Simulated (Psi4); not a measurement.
# H3O+ (SMILES [OH3+]) at CAM-B3LYP/3-21G (sweep point 2)

Aim: the vertical ionisation energy of H3O+ at CAM-B3LYP/3-21G (sweep point 2), from 2 runs. 

The results are computed with Psi4 1.11.

### Step 1. The system as given

The species is H3O+ (4 atoms), meant as a singlet with charge +1. SMILES: `[OH3+]`. The shape is that of a GFN2-xTB optimisation.

Bond lengths: O1–H2 0.983 Å, O1–H3 0.983 Å, O1–H4 0.984 Å. Angles: H2–O1–H3 112.0°, H2–O1–H4 112.0°, H3–O1–H4 112.0°.

### Step 2. The energy at CAM-B3LYP/3-21G (sweep point 2)

The input, calc.inp:

```
memory 1600 MB

molecule {
  1 1
  O      0.196050    -0.061020    -0.056900
  H      0.214230     0.919440     0.016470
  H     -0.413410    -0.366620    -0.765680
  H      0.003130    -0.491800     0.806120
  symmetry c1
}

set basis 3-21G
set puream true
set scf_type pk
set dft_radial_points 99
set dft_spherical_points 590

energy("cam-b3lyp")
print_variables()
```

Run with:

```
psi4 -n 1 calc.inp calc.out
```

calc.out:

```text
[...]
  Running in c1 symmetry.
[...]
  Nuclear repulsion =   13.886771327638634
[...]
  Multiplicity = 1
[...]
  Nalpha       = 5
  Nbeta        = 5
[...]
    Number of basis functions: 15
[...]
   @RKS iter   1:   -76.21852469673873    1.90875e-01   1.74431e-02 DIIS/ADIIS
[...]
   @RKS iter   6:   -76.24532224471731   -6.95599e-09   5.63535e-07 DIIS
[...]
    Orbital Energies [Eh]
    ---------------------
    Doubly Occupied:
       1A    -19.556019     2A     -1.534214     3A     -1.005789
       4A     -1.005677     5A     -0.793327
[...]
  @RKS Final Energy:   -76.24532224471731
   => Energetics <=
    Nuclear Repulsion Energy =             13.8867713276386340
    One-Electron Energy =                -127.8060897528280151
    Two-Electron Energy =                  44.5056040008992611
    DFT Exchange-Correlation Energy =      -6.8316078204271999
    Empirical Dispersion Energy =           0.0000000000000000
    VV10 Nonlocal Energy =                  0.0000000000000000
    Total Energy =                        -76.2453222447173005
[...]
 Multipole Moments:
 ------------------------------------------------------------------------------------
     Multipole            Electronic (a.u.)      Nuclear  (a.u.)        Total (a.u.)
 ------------------------------------------------------------------------------------
 L = 1.  Multiply by 2.5417464519 to convert [e a0] to [Debye]
 Dipole X            :         -0.1615376           -0.6180902           -0.7796279
 Dipole Y            :          0.0503343            0.1923788            0.2427131
 Dipole Z            :          0.0468416            0.1793975            0.2262391
 Magnitude           :                                                    0.8472977
[...]
```

It took 3.3 s on 1 thread of Intel Xeon Platinum 8488C (Sapphire Rapids), shared host; peak memory 0.31 GiB.

### Step 3. Doublet [H3O]2+, same level

The input, input.in:

```
memory 1600 MB

molecule geom {
  2 2
  O      0.196050    -0.061020    -0.056900
  H      0.214230     0.919440     0.016470
  H     -0.413410    -0.366620    -0.765680
  H      0.003130    -0.491800     0.806120
  symmetry c1
}

set {
  basis                3-21G
  reference            uks
  puream               true
  scf_type             pk
  dft_radial_points    99
  dft_spherical_points 590
  maxiter              150
}

energy("cam-b3lyp")
print_variables()
```

Run with:

```
psi4 -i input.in -o input.out -n 1
```

input.out:

```text
[...]
  Running in c1 symmetry.
[...]
  Nuclear repulsion =   13.886771327638634
[...]
  Multiplicity = 2
[...]
  Nalpha       = 5
  Nbeta        = 4
[...]
    Number of basis functions: 15
[...]
   @UKS iter   1:   -75.28852376432663    1.12088e+00   2.30320e-02 DIIS/ADIIS
[...]
   @UKS iter   7:   -75.34163662746008   -1.67729e-09   1.78424e-07 DIIS
[...]
   @S^2 Observed:                7.517712648E-01
[...]
    Orbital Energies [Eh]
    ---------------------
    Alpha Occupied:
       1A    -20.179070     2A     -2.087096     3A     -1.525266
       4A     -1.525153     5A     -1.430616
    Alpha Virtual:
       6A     -0.562438     7A     -0.471520     8A     -0.471380
       9A      0.275739    10A      0.275854    11A      0.289764
      12A      0.537846    13A      0.796969    14A      0.797032
      15A      1.983129
    Beta Occupied:
[...]
  @UKS Final Energy:   -75.34163662746008
   => Energetics <=
    Nuclear Repulsion Energy =             13.8867713276386340
    One-Electron Energy =                -122.0611309230195189
    Two-Electron Energy =                  39.3808371344005295
    DFT Exchange-Correlation Energy =      -6.5481141664797251
    Empirical Dispersion Energy =           0.0000000000000000
    VV10 Nonlocal Energy =                  0.0000000000000000
    Total Energy =                        -75.3416366274600620
[...]
 Multipole Moments:
 ------------------------------------------------------------------------------------
     Multipole            Electronic (a.u.)      Nuclear  (a.u.)        Total (a.u.)
 ------------------------------------------------------------------------------------
 L = 1.  Multiply by 2.5417464519 to convert [e a0] to [Debye]
 Dipole X            :         -0.0512264           -0.6180902           -0.6693166
 Dipole Y            :          0.0158067            0.1923788            0.2081855
 Dipole Z            :          0.0149782            0.1793975            0.1943757
 Magnitude           :                                                    0.7273980
[...]
```

Run time: 4.8 s. Hardware: 1 thread of Intel Xeon Platinum 8488C (Sapphire Rapids), shared host; peak memory 0.3 GiB.

### Step 4. Results

Level: CAM-B3LYP/3-21G (sweep point 2).

```
                                            quantity         value
                          singlet H3O+: total energy  -76.24532 Eh
                           singlet H3O+: HOMO energy     -21.59 eV
                           singlet H3O+: LUMO energy      -5.46 eV
                         singlet H3O+: HOMO–LUMO gap      16.13 eV
                       doublet [H3O]2+: total energy  -75.34164 Eh
 doublet [H3O]2+: HOMO energy (highest over α and β)     -38.93 eV
  doublet [H3O]2+: LUMO energy (lowest over α and β)     -27.50 eV
                               doublet [H3O]2+: ⟨S²⟩         0.752
vertical ionisation energy (to the doublet dication)     24.591 eV
```

**Reading.** The vertical ionisation energy comes to 24.59 eV (2373 kJ/mol). −ε(HOMO) before ionisation, 21.59 eV, is 3.00 eV below this ionisation energy.
